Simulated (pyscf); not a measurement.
7 gas-phase steps of one pattern: four-centre exchange on the singlet surface, B–Cl + H–H or B–F + H–H or Cl–Ga + H–H or Cl–In + H–H broken and B–H + Cl–H or B–H + F–H or Cl–H + Ga–H or Cl–H + H–In formed. Optimised with ωB97X-D3(BJ)/def2-SVP in PySCF. Electronic energies in eV, from the separated reactants; ΔE‡ and ΔE at ωB97M-D3(BJ)/def2-TZVP. Rows were drawn at random from the steps of this pattern with a verified saddle, stable references and no exit in the data more than 5 kcal/mol lower.

```csv
row,step,ΔE,ΔE‡
1,Cl–B(Cl)–Cl (SMILES ClB(Cl)Cl) + H₂ (SMILES [H][H]) → Cl–BH–Cl (SMILES ClBCl) + HCl (SMILES Cl),+0.56,1.63
2,HO–B(Cl)–Cl (SMILES OB(Cl)Cl) + H₂ (SMILES [H][H]) → HO–BH–Cl (SMILES OBCl) + HCl (SMILES Cl),+0.56,1.86
3,F–BH–Cl (SMILES FBCl) + H₂ (SMILES [H][H]) → H₂B–F (SMILES BF) + HCl (SMILES Cl),+0.84,1.55
4,HS–GaH–Cl (SMILES [SH][GaH][Cl]) + H₂ (SMILES [H][H]) → HS–GaH₂ (SMILES [SH][GaH2]) + HCl (SMILES Cl),+1.05,?
5,H₂N–InH–Cl (SMILES [NH2][InH][Cl]) + H₂ (SMILES [H][H]) → H₂N–InH₂ (SMILES [NH2][InH2]) + HCl (SMILES Cl),+1.05,1.44
6,H₃C–GaH–Cl (SMILES [CH3][GaH][Cl]) + H₂ (SMILES [H][H]) -> H₃C–GaH₂ (SMILES [CH3][GaH2]) + HCl (SMILES Cl),+1.21,1.32
7,F–B(F)–F (SMILES FB(F)F) + H₂ (SMILES [H][H]) → HF (SMILES F) + F–BH–F (SMILES FBF),+1.26,2.14
```

Q: Fit ΔE‡ = a + b·ΔE to the other rows and predict row 4.

A: Over the 6 complete rows the means are +0.91 (ΔE) and 1.66 (ΔE‡); least squares gives b = -0.03 and a = 1.68 eV, with residuals of 0.27 eV (root mean square; largest 0.50, row 7). For row 4: 1.68 + -0.03 × (+1.05) = 1.65 eV. The computed barrier is 1.45 eV, 0.20 under the line. The scatter is large against the spread of the barriers, so the line says little here. Each barrier is that of the saddle found. Elements up to Kr have no core potential and no relativistic terms here. Elements past Kr carry the def2 core potentials, without spin-orbit coupling.
